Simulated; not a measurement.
The gradient vanishes at this geometry of CH3O (point group Cs).

```xyz
5

C     -0.4358    -0.0764     0.0000
O      0.7069     0.6662     0.0000
H     -1.3466     0.4910     0.0000
H     -0.3889    -1.1514     0.0000
H      1.4644     0.0706     0.0000
```
Charge 0, spin multiplicity 2.

### Question
Minimum or saddle, according to frozen-core MP2/def2-TZVP, unrestricted?

### Answer
First-order saddle, 474i cm⁻¹. Modes (cm⁻¹): 474i, 405, 1060, 1228, 1369, 1516, 3240, 3396, 3846. The lowest imaginary mode moves mainly H4, H3. Stepping along it and relaxing lowers the energy by 0.46 kcal/mol: the bonds are kept (that point against this one: another conformation, H–C–O–H torsions 25/175° against 0/180°), and the point group is then C1 (minimum). At the final point <S²> of the reference = 0.76.
